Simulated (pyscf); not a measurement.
`[O]=[Ta]([OH])([OH])[OH]` + `[H][H]` → `[OH][TaH]([OH])([OH])[OH]` (addition across a multiple bond or ene-type step; singlet surface; H–H broken, H–O, H–Ta formed). Optimised with ωB97X-D3(BJ)/def2-SVP in PySCF. Rate constants from transition-state theory at the high-pressure limit, ωB97M-D3(BJ)/def2-TZVP energies (ideal gas, 1 atm, RRHO with modes under 100 cm⁻¹ raised to 100, one conformer, R ln 2 for chiral ones without a mode under 150 cm⁻¹; no tunnelling), k in cm³ molecule⁻¹ s⁻¹.

```tsv
T (K)	1000/T	log10 k
298	3.354	-35.38
600	1.667	-23.29
900	1.111	?
1200	0.833	-17.14
```

Question: Fit an Arrhenius line to the three values, give the activation energy, and predict k at 900 K.

Answer: Least squares gives log10 k = -11.17 − 7.23 × 1000/T, so Ea = 7.23 × ln 10 × 1.987 = 33.1 kcal/mol, against an electronic barrier of 30.9. At 900 K the line gives -19.20; the computed value is -19.24 (ΔG‡ = 56.0 kcal/mol), close to the line. At the saddle there is also a short H–Ta contact that neither side keeps. This is the saddle that the search found; another between the same sides may lie lower. Elements past Kr carry the def2 core potentials, without spin-orbit coupling.
